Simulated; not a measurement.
C5H6 can be A, `CC1=CC=C1`, or B, `C=C1C=C1C`.

Program: an electronic-structure code. Geometries: PBE0-D4/def2-TZVP. ΔE: electronic, gas phase. CBS: MP2 limit from def2 TZ/QZ plus the TZ coupled-cluster correction, frozen cores. DFT in def2-TZVPP.

(1) Which is lower in electronic energy at CCSD(T)/CBS, and by how much? (Estimate.)

(2) Give E(B) − E(A) in kJ/mol with CCSD(T)/def2-TZVPP, B2PLYP, CCSD(T)/def2-SVP, HF/def2-TZVPP, r2SCAN-D4, BLYP-D4, ωB97M-V. (Estimate.)

(3) Does the order hold for the free energy at 298.15 K (harmonic terms from PBE0-D4)? (Estimate.)

Largest T1 diagnostic: 0.012.

## Answers

(1) Computed: B, by 45.5 kJ/mol.

(2) Computed: CCSD(T)/def2-TZVPP -45.5, B2PLYP -67.5, CCSD(T)/def2-SVP -46.1, HF/def2-TZVPP -84.3, r2SCAN-D4 -83.2, BLYP-D4 -70.7, ωB97M-V -63.8. None reverses the order clearly.

(3) The calculation gave: Yes: G(B) − G(A) = -47.4 kJ/mol.

From BLYP to BHLYP (50 % exact exchange), in def2-TZVPP and without D4, E(B) − E(A) moves by −5.2 kJ/mol. In def2-TZVPP, CCSD(T) changes the Hartree–Fock value by +38.8 kJ/mol (the triples alone add +5.6 kJ/mol) and MP2 by +25.4 kJ/mol.

Wall times of runs on species here (11 atoms): BLYP-D4/def2-TZVPP single point (2 runs), 3.2 to 3.3 s each; CCSD(T)/def2-TZVPP single point, 13 min. They ran on 2 threads of Arm Neoverse V1. The hosts were shared, so the times are rough. The program was a development build.
